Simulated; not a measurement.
Job for the program: R-wB97X-V/def2-TZVPPD on CH3F (SMILES CF) with ghost functions, monomers drawn apart or pushed together. Files ending in .json are basis or fitting sets from the Basis Set Exchange.

Input:
```yaml
crystal:
  periodic: [false, false, false]
  atoms:
    - {symbol: C, position_ang: [-0.22438236, 0.62307197, 2.93963255]}
    - {symbol: F, position_ang: [0.23384903, -0.55148531, 2.32465846]}
    - {symbol: H, position_ang: [-0.53013629, 1.31740605, 2.15873985]}
    - {symbol: H, position_ang: [-1.06624515, 0.36334029, 3.58045218]}
    - {symbol: H, position_ang: [0.59221400, 1.03803515, 3.52916322]}
basis:
  gaussian:
    orbitals: def2-TZVPPD.json
    ghost_atoms:
      - {symbol: O, position_ang: [0.00035071, 0.48345160, -0.13920918]}
      - {symbol: H, position_ang: [0.20934145, -0.13535940, 0.57280373]}
      - {symbol: H, position_ang: [-0.43860270, -0.04081437, -0.81579487]}
hamiltonian:
  xc: {name: wB97X-V}
scf: {lower_state_search: off}
```

The head of its log:

```
WARN dft: RAYON_NUM_THREADS=1 ignored (pool sized by the plan → 1); use --threads N
Functional definition: wB97X-V
these checks for a lower state are left out or cut short: stability, starts, cluster_reference, orbital_swaps, neighbouring_geometries, increment
integrals: 0.10 GiB planned
834 factors; their error is unknown
integrals: 0.14 GiB planned
280 factors; integrals over basis functions are off by at most 4.0e-5 eV
mean field: 1.02 GiB planned
mean field evaluation 1: about -3801.9733 eV, gradient 2.4e1 eV
mean field evaluation 2: about -3802.3947 eV, gradient 2.1e1 eV
```

### Question
Give the final energy of this run.

### Answer
-139.7564 hartree.
